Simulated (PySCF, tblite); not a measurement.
# SiBH4−: diradical character, part 3 of 4

tblite 0.8.0 and PySCF 2.14.0. Atoms count from 0.

### 12 Diradical character: M06-2X/def2-TZVP, other SCF options, geometry of multiplicity 3

What the job is given:

```
{"job": {"kind": "bs", "xc": "M06-2X", "basis": "def2-TZVP", "rks": true, "grid": 2, "scf": {"max_cycle": 51}}, "charge": -1, "high_spin_multiplicity": 3}
B      0.739143    -0.239876    -0.174890
Si    -0.239780     0.011245    -0.002331
H      1.326926    -0.045536     0.004622
H     -0.559000    -0.088088     0.739876
H     -0.770978    -0.406599    -0.442773
H     -0.493004     0.770962    -0.147391
```

Level: M06-2X/def2-TZVP high-spin, broken-symmetry and restricted single points, gas phase.

The log of the run:

```text
high-spin state, multiplicity 3
final grid: 44624 points
cycle   1  E = -313.2875479482  dE =  4.960e+00  |g| = 7.164e-01  |ddm| = 2.677e+00
cycle   2  E = -312.8634310267  dE =  4.241e-01  |g| = 1.052e+00  |ddm| = 1.763e+02
cycle   3  E = -313.5726369061  dE = -7.092e-01  |g| = 9.876e-02  |ddm| = 1.713e+02
cycle   4  E = -313.5808250762  dE = -8.188e-03  |g| = 2.040e-02  |ddm| = 2.861e+00
cycle   5  E = -313.5814125332  dE = -5.875e-04  |g| = 1.051e-02  |ddm| = 1.163e+00
cycle   6  E = -313.5816059312  dE = -1.934e-04  |g| = 5.989e-03  |ddm| = 3.614e-01
cycle   7  E = -313.5817067085  dE = -1.008e-04  |g| = 2.985e-03  |ddm| = 1.725e-01
cycle   8  E = -313.5817546906  dE = -4.798e-05  |g| = 1.492e-03  |ddm| = 5.770e-02
cycle   9  E = -313.5817718807  dE = -1.719e-05  |g| = 8.457e-04  |ddm| = 3.731e-02
cycle  10  E = -313.5817753938  dE = -3.513e-06  |g| = 2.642e-04  |ddm| = 2.004e-02
cycle  11  E = -313.5817757140  dE = -3.201e-07  |g| = 7.758e-05  |ddm| = 4.605e-03
cycle  12  E = -313.5817757284  dE = -1.447e-08  |g| = 2.304e-05  |ddm| = 1.983e-03
cycle  13  E = -313.5817757301  dE = -1.660e-09  |g| = 6.368e-06  |ddm| = 1.015e-03
converged SCF energy = -313.5817757301

broken-symmetry state, M_S = 0, start: spins of the second site flipped
final grid: 44624 points
cycle   1  E = -313.5627311461  dE = -2.709e-03  |g| = 1.489e-02  |ddm| = 7.799e-01
cycle   2  E = -313.5629847926  dE = -2.536e-04  |g| = 8.815e-03  |ddm| = 2.117e-01
cycle   3  E = -313.5630429944  dE = -5.820e-05  |g| = 4.761e-03  |ddm| = 1.472e-01
cycle   4  E = -313.5630731584  dE = -3.016e-05  |g| = 1.220e-03  |ddm| = 8.973e-02
cycle   5  E = -313.5630784072  dE = -5.249e-06  |g| = 7.741e-04  |ddm| = 3.812e-02
cycle   6  E = -313.5630805374  dE = -2.130e-06  |g| = 4.086e-04  |ddm| = 1.747e-02
cycle   7  E = -313.5630816171  dE = -1.080e-06  |g| = 3.151e-04  |ddm| = 5.043e-03
cycle   8  E = -313.5630829760  dE = -1.359e-06  |g| = 2.817e-04  |ddm| = 5.965e-03
cycle   9  E = -313.5630835250  dE = -5.490e-07  |g| = 2.841e-04  |ddm| = 2.689e-03
cycle  10  E = -313.5630832362  dE =  2.888e-07  |g| = 2.792e-04  |ddm| = 1.282e-03
cycle  11  E = -313.5630790312  dE =  4.205e-06  |g| = 1.912e-04  |ddm| = 2.278e-02
cycle  12  E = -313.5630762890  dE =  2.742e-06  |g| = 8.744e-05  |ddm| = 3.181e-02
cycle  13  E = -313.5630761904  dE =  9.866e-08  |g| = 3.299e-05  |ddm| = 5.932e-03
cycle  14  E = -313.5630761821  dE =  8.268e-09  |g| = 1.468e-05  |ddm| = 2.100e-03
converged SCF energy = -313.5630761821

<S^2> high spin = 2.0157, broken symmetry = 1.0057
E(HS) - E(BS) = -4104.08 cm-1
J_noodleman = 4104.08 cm-1
J_unprojected = 2052.04 cm-1
J_yamaguchi = 4063.42 cm-1

restricted closed-shell singlet
final grid: 44624 points
cycle   1  E = -313.5576977647  dE = -6.951e-03  |g| = 7.036e-02  |ddm| = 5.421e-01
cycle   2  E = -313.5584176556  dE = -7.199e-04  |g| = 5.347e-02  |ddm| = 2.678e-01
cycle   3  E = -313.5591200224  dE = -7.024e-04  |g| = 7.155e-03  |ddm| = 1.143e-01
cycle   4  E = -313.5591496610  dE = -2.964e-05  |g| = 4.102e-03  |ddm| = 3.436e-02
cycle   5  E = -313.5591604263  dE = -1.077e-05  |g| = 1.423e-03  |ddm| = 2.327e-02
cycle   6  E = -313.5591638527  dE = -3.426e-06  |g| = 9.485e-04  |ddm| = 1.358e-02
cycle   7  E = -313.5591653171  dE = -1.464e-06  |g| = 4.335e-04  |ddm| = 8.766e-03
cycle   8  E = -313.5591655670  dE = -2.499e-07  |g| = 9.424e-05  |ddm| = 3.908e-03
cycle   9  E = -313.5591655874  dE = -2.048e-08  |g| = 2.926e-05  |ddm| = 1.062e-03
cycle  10  E = -313.5591655905  dE = -3.060e-09  |g| = 2.094e-05  |ddm| = 4.520e-04
converged SCF energy = -313.5591655905
```

Wall time 14 s (1 thread of Intel Xeon Platinum 8488C, shared host); peak memory 0.42 GiB.

Diagnosis: the input is at fault (coordinates in angstrom read as bohr), so its values are no properties of the molecule.

### 13 Diradical character: CASSCF and SC-NEVPT2/def2-TZVP (2,2), geometry of multiplicity 1

What the job is given:

```
{"job": {"kind": "cas", "basis": "def2-TZVP", "active": "magnetic"}, "charge": -1, "high_spin_multiplicity": 3}
B      1.394736    -0.408503    -0.295819
Si    -0.456305     0.027816    -0.000790
H      2.543446    -0.128980    -0.019338
H     -1.076154    -0.164409     1.396223
H     -1.440497    -0.778222    -0.842811
H     -0.958980     1.456280    -0.280713
```

Method: CASSCF and SC-NEVPT2/def2-TZVP spin states, gas phase.

The log of the run:

```text
start orbitals: natural orbitals of the high-spin HF determinant (converged)
active space: 2 electrons in 2 orbitals, 11 closed; orbitals optimised for multiplicities 3 1
macro   0  E = -315.8492164080  dE =  0.000e+00  |g| = 9.759e-02
macro   1  E = -315.8517406476  dE = -2.524e-03  |g| = 3.253e-02
macro   2  E = -315.8521374429  dE = -3.968e-04  |g| = 1.095e-02
macro   3  E = -315.8521645675  dE = -2.712e-05  |g| = 4.199e-03
macro   4  E = -315.8521708278  dE = -6.260e-06  |g| = 1.030e-03
macro   5  E = -315.8521713061  dE = -4.784e-07  |g| = 5.469e-04
macro   6  E = -315.8521714552  dE = -1.491e-07  |g| = 2.191e-04
macro   7  E = -315.8521714822  dE = -2.698e-08  |g| = 1.329e-04
CASSCF converged, mean energy = -315.8521714822
2S+1 = 3  root 0  E(CAS) = -315.86751360  E(NEVPT2) = -316.08602151  occupations 1.000 1.000
2S+1 = 1  root 0  E(CAS) = -315.83682936  E(NEVPT2) = -316.05998508  occupations 1.493 0.507
2S+1 = 1  root 1  E(CAS) = -315.81689218  E(NEVPT2) = -316.05516972  occupations 1.027 0.973
2S+1 = 1  root 2  E(CAS) = -315.77863119  E(NEVPT2) = -316.02019163  occupations 1.494 0.506
D(spin-spin) = 0.2074 cm-1, E/D = 0.084
D(spin-orbit) = 0.0052 cm-1, D(total) = 0.2110 cm-1, E/D = 0.085
```

Run time: 1.3 s. Hardware: 1 thread of Intel Xeon Platinum 8488C, shared host; peak memory 0.42 GiB.

From this job:

```tsv
quantity	value
J (CASSCF)	3367 cm⁻¹
J (NEVPT2)	2857 cm⁻¹
low less high spin (NEVPT2)	16.3 kcal/mol
diradical index y0	0.51
zero-field D	0.211 cm⁻¹
```

### 14 Diradical character: CASSCF and SC-NEVPT2/def2-TZVP (4,4), geometry of multiplicity 1

What the job is given:

```
{"job": {"kind": "cas", "basis": "def2-TZVP", "active": "natural", "max": 4, "thr": 0.006, "orbitals": "high"}, "charge": -1, "high_spin_multiplicity": 3}
B      1.394736    -0.408503    -0.295819
Si    -0.456305     0.027816    -0.000790
H      2.543446    -0.128980    -0.019338
H     -1.076154    -0.164409     1.396223
H     -1.440497    -0.778222    -0.842811
H     -0.958980     1.456280    -0.280713
```

With the program's defaults for keys left out, this is: CASSCF and SC-NEVPT2/def2-TZVP spin states, gas phase.

The log of the run:

```text
start orbitals: natural orbitals of the high-spin HF determinant (converged)
active space: 4 electrons in 4 orbitals, 10 closed; orbitals optimised for multiplicities 3
macro   0  E = -315.8778442183  dE =  0.000e+00  |g| = 1.382e-02
macro   1  E = -315.8780843709  dE = -2.402e-04  |g| = 5.878e-03
macro   2  E = -315.8783701340  dE = -2.858e-04  |g| = 8.945e-03
macro   3  E = -315.8784552089  dE = -8.507e-05  |g| = 7.213e-03
macro   4  E = -315.8785991602  dE = -1.440e-04  |g| = 4.408e-03
macro   5  E = -315.8786908909  dE = -9.173e-05  |g| = 6.271e-03
macro   6  E = -315.8788768083  dE = -1.859e-04  |g| = 1.341e-02
macro   7  E = -315.8790743235  dE = -1.975e-04  |g| = 1.212e-02
macro   8  E = -315.8793798540  dE = -3.055e-04  |g| = 1.520e-02
macro   9  E = -315.8795953749  dE = -2.155e-04  |g| = 7.020e-03
macro  10  E = -315.8796809299  dE = -8.556e-05  |g| = 2.470e-03
macro  11  E = -315.8796880556  dE = -7.126e-06  |g| = 1.188e-03
macro  12  E = -315.8796935735  dE = -5.518e-06  |g| = 9.819e-04
macro  13  E = -315.8796960798  dE = -2.506e-06  |g| = 1.089e-03
macro  14  E = -315.8797000126  dE = -3.933e-06  |g| = 8.935e-04
macro  15  E = -315.8797024084  dE = -2.396e-06  |g| = 6.370e-04
macro  16  E = -315.8797046031  dE = -2.195e-06  |g| = 6.258e-04
macro  17  E = -315.8797062276  dE = -1.625e-06  |g| = 6.822e-04
macro  18  E = -315.8797074809  dE = -1.253e-06  |g| = 5.615e-04
macro  19  E = -315.8797082039  dE = -7.230e-07  |g| = 3.525e-04
macro  20  E = -315.8797085876  dE = -3.837e-07  |g| = 2.301e-04
macro  21  E = -315.8797087745  dE = -1.869e-07  |g| = 1.825e-04
macro  22  E = -315.8797088540  dE = -7.951e-08  |g| = 1.167e-04
CASSCF converged, mean energy = -315.8797088540
2S+1 = 3  root 0  E(CAS) = -315.87970885  E(NEVPT2) = -316.08212007  occupations 1.984 1.000 1.000 0.016
2S+1 = 3  root 1  E(CAS) = -315.57789872  E(NEVPT2) = -315.84369819  occupations 1.866 1.063 1.000 0.071
2S+1 = 1  root 0  E(CAS) = -315.83546585  E(NEVPT2) = -316.05367117  occupations 1.990 1.453 0.548 0.009
2S+1 = 1  root 1  E(CAS) = -315.83079092  E(NEVPT2) = -316.05041247  occupations 1.991 1.028 0.972 0.009
2S+1 = 1  root 2  E(CAS) = -315.79742318  E(NEVPT2) = -316.01766210  occupations 1.976 1.465 0.549 0.010
D(spin-spin) = 0.2533 cm-1, E/D = 0.054
D(spin-orbit) = 0.0057 cm-1, D(total) = 0.2571 cm-1, E/D = 0.053
```

It took 1.3 s on 1 thread of Intel Xeon Platinum 8488C, shared host; peak memory 0.42 GiB.

J and the spin gap of this run are not to be taken as properties: the orbitals were optimised for multiplicity 3 alone, so the other state lies too high.

### 15 Diradical character: HF/def2-TZVP, geometry of multiplicity 1

What the job is given:

```
{"job": {"kind": "bs", "xc": "HF", "basis": "def2-TZVP", "rks": true, "grid": 1}, "charge": -1, "high_spin_multiplicity": 3}
B      1.394736    -0.408503    -0.295819
Si    -0.456305     0.027816    -0.000790
H      2.543446    -0.128980    -0.019338
H     -1.076154    -0.164409     1.396223
H     -1.440497    -0.778222    -0.842811
H     -0.958980     1.456280    -0.280713
```

Level: HF/def2-TZVP high-spin, broken-symmetry and restricted single points, gas phase.

The log of the run:

```text
high-spin state, multiplicity 3
final grid: 44624 points
cycle   1  E = -315.8286000352  dE = -2.748e-01  |g| = 1.693e-01  |ddm| = 1.304e+00
cycle   2  E = -315.8660371407  dE = -3.744e-02  |g| = 6.262e-02  |ddm| = 2.808e-01
cycle   3  E = -315.8734076946  dE = -7.371e-03  |g| = 2.205e-02  |ddm| = 1.814e-01
cycle   4  E = -315.8742401841  dE = -8.325e-04  |g| = 1.010e-02  |ddm| = 4.917e-02
cycle   5  E = -315.8745205809  dE = -2.804e-04  |g| = 3.953e-03  |ddm| = 3.773e-02
cycle   6  E = -315.8745646201  dE = -4.404e-05  |g| = 1.528e-03  |ddm| = 1.458e-02
cycle   7  E = -315.8745713566  dE = -6.736e-06  |g| = 5.085e-04  |ddm| = 5.750e-03
cycle   8  E = -315.8745721143  dE = -7.578e-07  |g| = 1.358e-04  |ddm| = 2.072e-03
cycle   9  E = -315.8745721678  dE = -5.351e-08  |g| = 5.084e-05  |ddm| = 8.722e-04
cycle  10  E = -315.8745721759  dE = -8.104e-09  |g| = 1.814e-05  |ddm| = 3.327e-04
converged SCF energy = -315.8745721759

broken-symmetry state, M_S = 0, start: spins of the second site flipped
final grid: 21480 points
cycle   1  E = -315.8553064867  dE = -7.211e-03  |g| = 2.835e-02  |ddm| = 1.030e-01
cycle   2  E = -315.8564094895  dE = -1.103e-03  |g| = 1.188e-02  |ddm| = 3.954e-02
cycle   3  E = -315.8567580972  dE = -3.486e-04  |g| = 4.205e-03  |ddm| = 3.347e-02
cycle   4  E = -315.8568235708  dE = -6.547e-05  |g| = 2.476e-03  |ddm| = 1.214e-02
cycle   5  E = -315.8568616334  dE = -3.806e-05  |g| = 8.776e-04  |ddm| = 1.332e-02
cycle   6  E = -315.8568672206  dE = -5.587e-06  |g| = 3.419e-04  |ddm| = 4.606e-03
cycle   7  E = -315.8568680569  dE = -8.363e-07  |g| = 1.421e-04  |ddm| = 1.851e-03
cycle   8  E = -315.8568681997  dE = -1.428e-07  |g| = 8.207e-05  |ddm| = 7.455e-04
cycle   9  E = -315.8568682556  dE = -5.596e-08  |g| = 6.252e-05  |ddm| = 4.399e-04
cycle  10  E = -315.8568682870  dE = -3.138e-08  |g| = 5.957e-05  |ddm| = 2.424e-04
cycle  11  E = -315.8568683230  dE = -3.596e-08  |g| = 5.823e-05  |ddm| = 2.658e-04
cycle  12  E = -315.8568684504  dE = -1.274e-07  |g| = 5.405e-05  |ddm| = 9.722e-04
cycle  13  E = -315.8568689025  dE = -4.521e-07  |g| = 3.547e-05  |ddm| = 4.438e-03
cycle  14  E = -315.8568691611  dE = -2.586e-07  |g| = 1.513e-05  |ddm| = 5.220e-03
cycle  15  E = -315.8568691796  dE = -1.848e-08  |g| = 6.908e-06  |ddm| = 1.285e-03
cycle  16  E = -315.8568691820  dE = -2.425e-09  |g| = 1.846e-06  |ddm| = 5.735e-04
converged SCF energy = -315.8568691820

<S^2> high spin = 2.0209, broken symmetry = 0.9987
E(HS) - E(BS) = -3885.36 cm-1
J_noodleman = 3885.36 cm-1
J_unprojected = 1942.68 cm-1
J_yamaguchi = 3800.87 cm-1

restricted closed-shell singlet
final grid: 21480 points
cycle   1  E = -315.8235263807  dE = -9.585e-03  |g| = 3.934e-02  |ddm| = 2.876e-01
cycle   2  E = -315.8244353737  dE = -9.090e-04  |g| = 1.323e-02  |ddm| = 8.942e-02
cycle   3  E = -315.8246315000  dE = -1.961e-04  |g| = 6.969e-03  |ddm| = 5.430e-02
cycle   4  E = -315.8246902710  dE = -5.877e-05  |g| = 1.366e-03  |ddm| = 4.729e-02
cycle   5  E = -315.8246931076  dE = -2.837e-06  |g| = 3.515e-04  |ddm| = 1.533e-02
cycle   6  E = -315.8246933102  dE = -2.026e-07  |g| = 1.146e-04  |ddm| = 5.293e-03
cycle   7  E = -315.8246933353  dE = -2.512e-08  |g| = 3.672e-05  |ddm| = 2.116e-03
cycle   8  E = -315.8246933385  dE = -3.122e-09  |g| = 2.185e-05  |ddm| = 5.074e-04
converged SCF energy = -315.8246933385
```

Run time: 0.7 s. Hardware: 1 thread of Intel Xeon Platinum 8488C, shared host; peak memory 0.42 GiB.

In short:

```tsv
quantity	value
J (Yamaguchi)	3801 cm⁻¹
low less high spin, projected	22.0 kcal/mol
closed shell less high spin (no spin gap: the broken-symmetry state lies far lower)	31.3 kcal/mol
```

### 16 Diradical character: BP86/def2-TZVP, geometry of multiplicity 1

What the job is given:

```
{"job": {"kind": "bs", "xc": "BP86", "basis": "def2-TZVP", "rks": true, "grid": 1}, "charge": -1, "high_spin_multiplicity": 3}
B      1.394736    -0.408503    -0.295819
Si    -0.456305     0.027816    -0.000790
H      2.543446    -0.128980    -0.019338
H     -1.076154    -0.164409     1.396223
H     -1.440497    -0.778222    -0.842811
H     -0.958980     1.456280    -0.280713
```

Level: BP86/def2-TZVP high-spin, broken-symmetry and restricted single points, gas phase.

The log of the run:

```text
high-spin state, multiplicity 3
final grid: 21480 points
cycle   1  E = -316.7068095540  dE = -2.143e-02  |g| = 4.753e-02  |ddm| = 3.332e-01
cycle   2  E = -316.7059592391  dE =  8.503e-04  |g| = 5.915e-02  |ddm| = 1.484e-01
cycle   3  E = -316.7086243354  dE = -2.665e-03  |g| = 4.679e-03  |ddm| = 8.516e-02
cycle   4  E = -316.7086294931  dE = -5.158e-06  |g| = 2.597e-03  |ddm| = 1.017e-02
cycle   5  E = -316.7086346006  dE = -5.107e-06  |g| = 8.282e-04  |ddm| = 5.909e-03
cycle   6  E = -316.7086352228  dE = -6.222e-07  |g| = 1.306e-04  |ddm| = 2.094e-03
cycle   7  E = -316.7086352388  dE = -1.605e-08  |g| = 5.816e-05  |ddm| = 3.554e-04
cycle   8  E = -316.7086352419  dE = -3.095e-09  |g| = 1.181e-05  |ddm| = 9.976e-05
converged SCF energy = -316.7086352419

broken-symmetry state, M_S = 0, start: spins of the second site flipped
final grid: 21480 points
cycle   1  E = -316.6986042500  dE = -2.824e-03  |g| = 1.100e-02  |ddm| = 8.453e-02
cycle   2  E = -316.6985319828  dE =  7.227e-05  |g| = 1.485e-02  |ddm| = 6.188e-02
cycle   3  E = -316.6987241740  dE = -1.922e-04  |g| = 2.246e-03  |ddm| = 3.257e-02
cycle   4  E = -316.6987285346  dE = -4.361e-06  |g| = 1.238e-03  |ddm| = 7.198e-03
cycle   5  E = -316.6987306256  dE = -2.091e-06  |g| = 3.483e-04  |ddm| = 2.953e-03
cycle   6  E = -316.6987313605  dE = -7.350e-07  |g| = 3.303e-04  |ddm| = 2.054e-03
cycle   7  E = -316.6987318143  dE = -4.538e-07  |g| = 3.316e-04  |ddm| = 1.168e-03
cycle   8  E = -316.6987289264  dE =  2.888e-06  |g| = 3.109e-04  |ddm| = 7.775e-03
cycle   9  E = -316.6987183566  dE =  1.057e-05  |g| = 2.447e-04  |ddm| = 4.246e-02
cycle  10  E = -316.6987168808  dE =  1.476e-06  |g| = 1.895e-04  |ddm| = 1.267e-02
cycle  11  E = -316.6987164588  dE =  4.220e-07  |g| = 1.270e-04  |ddm| = 5.979e-03
cycle  12  E = -316.6987160698  dE =  3.890e-07  |g| = 3.055e-05  |ddm| = 1.312e-02
cycle  13  E = -316.6987160704  dE = -6.171e-10  |g| = 1.323e-05  |ddm| = 3.709e-04
converged SCF energy = -316.6987160704

<S^2> high spin = 2.0065, broken symmetry = 1.0049
E(HS) - E(BS) = -2177.01 cm-1
J_noodleman = 2177.01 cm-1
J_unprojected = 1088.50 cm-1
J_yamaguchi = 2173.53 cm-1

restricted closed-shell singlet
final grid: 21480 points
cycle   1  E = -316.6368786678  dE =  3.428e-02  |g| = 2.083e-01  |ddm| = 1.772e+00
cycle   2  E = -316.6271313609  dE =  9.747e-03  |g| = 3.228e-01  |ddm| = 1.867e+00
cycle   3  E = -316.6748979594  dE = -4.777e-02  |g| = 8.527e-02  |ddm| = 5.871e-01
cycle   4  E = -316.6559853420  dE =  1.891e-02  |g| = 1.184e-01  |ddm| = 1.659e+00
cycle   5  E = -316.6676666336  dE = -1.168e-02  |g| = 1.029e-01  |ddm| = 1.793e+00
cycle   6  E = -316.6770013104  dE = -9.335e-03  |g| = 4.469e-02  |ddm| = 7.047e-01
cycle   7  E = -316.6539512290  dE =  2.305e-02  |g| = 1.110e-01  |ddm| = 1.798e+00
cycle   8  E = -316.6573282026  dE = -3.377e-03  |g| = 1.054e-01  |ddm| = 5.027e-01
cycle   9  E = -316.6538236952  dE =  3.505e-03  |g| = 1.102e-01  |ddm| = 5.824e-01
cycle  10  E = -316.6540093356  dE = -1.856e-04  |g| = 1.100e-01  |ddm| = 6.242e-01
cycle  11  E = -316.6765818176  dE = -2.257e-02  |g| = 4.073e-02  |ddm| = 1.713e+00
cycle  12  E = -316.6682763860  dE =  8.305e-03  |g| = 8.062e-02  |ddm| = 1.243e+00
cycle  13  E = -316.6535426767  dE =  1.473e-02  |g| = 1.108e-01  |ddm| = 1.558e+00
cycle  14  E = -316.6532048348  dE =  3.378e-04  |g| = 1.135e-01  |ddm| = 3.070e-01
cycle  15  E = -316.6535677460  dE = -3.629e-04  |g| = 1.101e-01  |ddm| = 2.662e-02
cycle  16  E = -316.6537588687  dE = -1.911e-04  |g| = 1.090e-01  |ddm| = 3.149e-01
cycle  17  E = -316.6777321861  dE = -2.397e-02  |g| = 2.980e-02  |ddm| = 1.809e+00
cycle  18  E = -316.6739883694  dE =  3.744e-03  |g| = 5.528e-02  |ddm| = 5.312e-01
cycle  19  E = -316.6766385285  dE = -2.650e-03  |g| = 3.785e-02  |ddm| = 2.801e-01
cycle  20  E = -316.6528679749  dE =  2.377e-02  |g| = 1.157e-01  |ddm| = 1.806e+00
cycle  21  E = -316.6768134443  dE = -2.395e-02  |g| = 4.381e-02  |ddm| = 1.779e+00
cycle  22  E = -316.6744926446  dE =  2.321e-03  |g| = 5.529e-02  |ddm| = 3.053e-01
cycle  23  E = -316.6532314614  dE =  2.126e-02  |g| = 1.125e-01  |ddm| = 1.706e+00
cycle  24  E = -316.6536478241  dE = -4.164e-04  |g| = 1.107e-01  |ddm| = 2.477e-01
cycle  25  E = -316.6534848461  dE =  1.630e-04  |g| = 1.118e-01  |ddm| = 2.102e-02
cycle  26  E = -316.6777971389  dE = -2.431e-02  |g| = 2.971e-02  |ddm| = 1.813e+00
cycle  27  E = -316.6777270313  dE =  7.011e-05  |g| = 2.996e-02  |ddm| = 1.135e-01
cycle  28  E = -316.6776052939  dE =  1.217e-04  |g| = 3.022e-02  |ddm| = 5.990e-02
cycle  29  E = -316.6776605458  dE = -5.525e-05  |g| = 2.974e-02  |ddm| = 1.898e-02
cycle  30  E = -316.6741905090  dE =  3.470e-03  |g| = 5.484e-02  |ddm| = 7.220e-01
cycle  31  E = -316.6530535423  dE =  2.114e-02  |g| = 1.138e-01  |ddm| = 1.706e+00
cycle  32  E = -316.6530381236  dE =  1.542e-05  |g| = 1.139e-01  |ddm| = 4.879e-03
cycle  33  E = -316.6528062686  dE =  2.319e-04  |g| = 1.161e-01  |ddm| = 7.016e-02
cycle  34  E = -316.6525696845  dE =  2.366e-04  |g| = 1.180e-01  |ddm| = 1.191e-02
cycle  35  E = -316.6765996060  dE = -2.403e-02  |g| = 5.655e-02  |ddm| = 1.816e+00
SCF not converged, last energy = -316.6765996060
restart with level shift 0.3
final grid: 21480 points
cycle   1  E = -316.6772425212  dE = -6.083e-03  |g| = 3.723e-02  |ddm| = 2.212e-01
cycle   2  E = -316.6779505677  dE = -7.080e-04  |g| = 1.613e-02  |ddm| = 7.988e-02
cycle   3  E = -316.6781524318  dE = -2.019e-04  |g| = 6.244e-03  |ddm| = 5.414e-02
cycle   4  E = -316.6782026259  dE = -5.019e-05  |g| = 3.556e-03  |ddm| = 3.304e-02
cycle   5  E = -316.6782202322  dE = -1.761e-05  |g| = 2.062e-03  |ddm| = 2.171e-02
cycle   6  E = -316.6782268854  dE = -6.653e-06  |g| = 1.354e-03  |ddm| = 1.497e-02
cycle   7  E = -316.6782296776  dE = -2.792e-06  |g| = 8.862e-04  |ddm| = 1.017e-02
cycle   8  E = -316.6782308811  dE = -1.203e-06  |g| = 5.943e-04  |ddm| = 6.990e-03
cycle   9  E = -316.6782314369  dE = -5.559e-07  |g| = 4.371e-04  |ddm| = 4.750e-03
cycle  10  E = -316.6782317397  dE = -3.028e-07  |g| = 3.314e-04  |ddm| = 3.278e-03
...
cycle  51  E = -316.6782329934  dE = -2.127e-08  |g| = 8.334e-05  |ddm| = 1.936e-04
cycle  52  E = -316.6782329955  dE = -2.070e-09  |g| = 1.390e-04  |ddm| = 1.532e-04
cycle  53  E = -316.6782330073  dE = -1.179e-08  |g| = 1.135e-04  |ddm| = 1.341e-04
cycle  54  E = -316.6782329982  dE =  9.102e-09  |g| = 2.035e-04  |ddm| = 1.490e-04
cycle  55  E = -316.6782330109  dE = -1.271e-08  |g| = 1.602e-04  |ddm| = 1.091e-04
cycle  56  E = -316.6782330155  dE = -4.587e-09  |g| = 1.671e-04  |ddm| = 9.181e-05
cycle  57  E = -316.6782330310  dE = -1.554e-08  |g| = 1.093e-04  |ddm| = 1.467e-04
cycle  58  E = -316.6782330349  dE = -3.885e-09  |g| = 1.287e-04  |ddm| = 1.112e-04
cycle  59  E = -316.6782330457  dE = -1.083e-08  |g| = 9.224e-05  |ddm| = 1.254e-04
cycle  60  E = -316.6782330519  dE = -6.128e-09  |g| = 9.578e-05  |ddm| = 1.120e-04
level shift removed, Fock matrix diagonalised once more
converged SCF energy = -316.6782330519
```

It took 16 s on 1 thread of Intel Xeon Platinum 8488C, shared host; peak memory 0.42 GiB.

In short:

```tsv
quantity	value
J (Yamaguchi)	2174 cm⁻¹
low less high spin, projected	12.5 kcal/mol
closed shell less high spin (no spin gap: the broken-symmetry state lies far lower)	19.1 kcal/mol
```

(Part 3 of 4 ends here.)
